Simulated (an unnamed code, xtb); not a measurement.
C3H5Cl2+: 4 structures ranked

4 gas-phase structures of C3H5Cl2+, found in a search over its isomers (lower ones may exist). Each was relaxed with GFN2-xTB; where two conformers were screened, the lower at r2SCAN-D4/def2-SVP//GFN2-xTB is listed:

A. `C[C+](Cl)CCl`, a singlet
B. a singlet given by its coordinates
C. `Cl[CH+]CCCl`, a singlet
D. `CC[C+](Cl)Cl`, a singlet

B (Å):

```csv
atom,x (Å),y (Å),z (Å)
C,-2.2367,0.1416,0.9574
C,-1.1542,-0.6968,0.3827
C,-0.4700,-0.3284,-0.8772
Cl,0.5773,-0.1353,0.7587
Cl,-0.8009,1.1018,-1.7085
H,-2.0816,1.2018,0.7777
H,-2.3445,-0.0342,2.0255
H,-3.1733,-0.1560,0.4816
H,-1.2259,-1.7621,0.5979
H,0.0223,-1.1043,-1.4621
```

Close contacts (Å): C1–C2 1.48, C2–C3 1.48, C2–Cl4 1.86, C3–Cl4 1.95, C3–Cl5 1.69, C1–H6 1.09, C1–H7 1.09, C1–H8 1.09, C2–H9 1.09, C3–H10 1.09.

**Question.** Make a reasoned guess at their ranking by r2SCAN-D4/def2-SVP//GFN2-xTB single-point energy.

**Answer.** Calculated order at r2SCAN-D4/def2-SVP//GFN2-xTB: D (0.0), A (2.8), B (38.3), C (53.7) kJ/mol. Less than 1 kcal/mol parts D and A, so the order within that pair means little.

Energies above the lowest of each column, in kJ/mol; the last columns are at r2SCAN-D4/def2-SVP geometries (a dash: not run or not comparable):

| structure | GFN2-xTB | HF/STO-3G | r2SCAN-D4/def2-SVP//GFN2-xTB | r2SCAN-D4/def2-SVP | CCSD(T)/def2-SVP + ΔMP2/def2-TZVPP |
| --- | --- | --- | --- | --- | --- |
| D | 0.0 | 19.7 | 0.0 | 0.0 | 0.0 |
| A | 1.7 | 0.0 | 2.8 | 0.4 | 12.3 |
| B | 32.4 | 17.2 | 38.3 | 34.2 | – |
| C | 60.6 | 44.6 | 53.7 | 52.6 | – |

CCSD(T)/def2-SVP + ΔMP2/def2-TZVPP puts D lowest of those it was run on; HF/STO-3G picks A. Some further structures that were screened fall inside this span and aren't listed. Flexible structures stand in one conformer each, not always the lowest. Frequencies (r2SCAN-D4/def2-SVP) were run for A, D alone. ΔMP2 is the change of the MP2 energy from the smaller to the larger basis.

Over these structures GFN2-xTB departs from r2SCAN-D4/def2-SVP//GFN2-xTB by 3.5 kJ/mol on average once a common shift is removed. The r2SCAN-D4/def2-SVP//GFN2-xTB energy: about 2.1 s on a shared host (unnamed code).

Hardware for the timed runs behind this: 2 threads of Arm Neoverse V1. The machines were shared with other jobs. The unnamed code was a development build.
